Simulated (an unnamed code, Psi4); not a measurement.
**Worked example: C3H3F3 + C3H5F → 2 C3H4F2**

Species: C3H3F3 `CC(F)=C(F)F`, singlet; C3H5F `C/C=C/F`, singlet; C3H4F2 `C/C(F)=C/F`, singlet. The partners trade F for H; both sit on C, so the bond types are kept.

Shapes, held fixed at every level: PBE0-D4/def2-TZVP. Programs: the unnamed code. Electronic energies: no zero-point or thermal term.

At CCSD(T)/CBS estimate; 1 Eh = 2625.50 kJ/mol:

```
species  energy (Eh)
 C3H3F3  -415.288970
  C3H5F  -216.928090
 C3H4F2  -316.108066
```

Task: Work out ΔE of the reaction at this level.

Result: 
1. Products less reactants: 2 × (-316.108066) − [(-415.288970) + (-216.928090)] = 0.000928 Eh = +2.4 kJ/mol.

Other levels give +3.3 (B2PLYP/def2-TZVPP) to +5.5 kJ/mol (PBE0-D4/def2-TZVPP). No measured value is set beside it here. The CBS estimate extrapolates MP2 from def2-TZVPP and def2-QZVPP and adds CCSD(T) − MP2 in the triple-zeta set, cores frozen. That is about zero within the method's error.

Time and hardware: 21 of the runs behind this (inputs of 9 atoms) needed 2.3 s to 5.1 min of wall time each (median 7.1 s), on 1 to 4 threads of AMD EPYC 9R45 (Zen 5) or Arm Neoverse V1 (where recorded). Some hosts were shared, so the times are rough. The unnamed code was a development build.
